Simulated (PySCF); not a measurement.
Species: 3-methyltetrahydrofuran, C5H10O.
Atom-mapped SMILES: `[CH3:1][C@H:2]1[CH2:3][CH2:4][O:5][CH2:6]1` (hydrogens: H7, H8, H9 on C1; H10 on C2; H11, H12 on C3; H13, H14 on C4; H15, H16 on C6)

Structure used (PBE0-D3(BJ)/def2-SVP), in Å, numbered top down from 1:
```xyz
16
C5H10O angstrom
C     -1.9972   -0.5069   -0.0706
C     -0.6142   -0.0730    0.3760
C      0.5229   -1.0500    0.0250
C      1.7001   -0.1268   -0.3487
O      1.2807    1.1924   -0.0869
C     -0.1076    1.2182   -0.2663
H     -2.0291   -0.6638   -1.1614
H     -2.2980   -1.4503    0.4099
H     -2.7573    0.2492    0.1813
H     -0.6167    0.0843    1.4677
H      0.2386   -1.6915   -0.8240
H      0.7617   -1.7149    0.8674
H      2.6130   -0.3173    0.2351
H      1.9583   -0.2423   -1.4198
H     -0.5056    2.1331    0.1971
H     -0.3765    1.2354   -1.3461
```

Theory: core-valence-separated Tamm–Dancoff BHandHLYP/aug-pcX-1 (pcseg-1 on H) in PySCF, non-relativistic, gas phase, PBE0-D3(BJ)/def2-SVP geometry. The energies are unshifted.

The lowest roots of each edge with f over 0.003 (five at most, numbered afresh; weaker and dark ones are left out), with transition dipoles (au) in the frame of the coordinates:

```csv
root,edge,E (eV),μx,μy,μz
1,C,285.35,0.0334,0.0102,0.0062
2,C,285.52,0.0045,-0.0471,0.0080
3,C,285.71,-0.0018,-0.0037,-0.0509
4,C,285.85,-0.0188,-0.0115,-0.0577
5,C,286.01,-0.0108,0.0080,0.0619
6,O,534.01,0.0254,-0.0332,-0.0038
7,O,534.08,0.0221,0.0100,0.0132
8,O,534.58,0.0014,0.0186,-0.0031
9,O,534.93,0.0333,-0.0107,0.0006
10,O,535.15,0.0049,-0.0042,0.0154
```

**Question.** What are the oscillator strengths?

**Answer.** f = (2/3) ΔE |μ|², with ΔE in hartree (27.2114 eV):

```tsv
root	ΔE (Eh)	|μ|² (au)	f	core hole on
1	10.4863	0.001258	0.009	C1
2	10.4926	0.002303	0.016	C3
3	10.4997	0.002608	0.018	C2
4	10.5049	0.003815	0.027	C3
5	10.5109	0.004012	0.028	C1
6	19.6245	0.001762	0.023	O5
7	19.6272	0.000763	0.010	O5
8	19.6456	0.000358	0.005	O5
9	19.6585	0.001224	0.016	O5
10	19.6665	0.000279	0.004	O5
```

**Question.** Molecules are fixed in this frame and the field points along (1, 1, 0)/√2. What effective strengths 3 f cos²θ do the roots have (θ between field and μ)?

**Answer.** root 1 (C1): 0.020, root 2 (C3): 0.019, root 3 (C2): 0.000, root 4 (C3): 0.010, root 5 (C1): 0.000, root 6 (O5): 0.001, root 7 (O5): 0.020, root 8 (O5): 0.008, root 9 (O5): 0.010, root 10 (O5): 0.000. Averaged over all orientations cos²θ is 1/3, which gives f back.

One conformer stands for the species.

Run time: the PySCF run behind this (16 atoms in its input) took 66 s of wall time on one thread (processor not recorded).
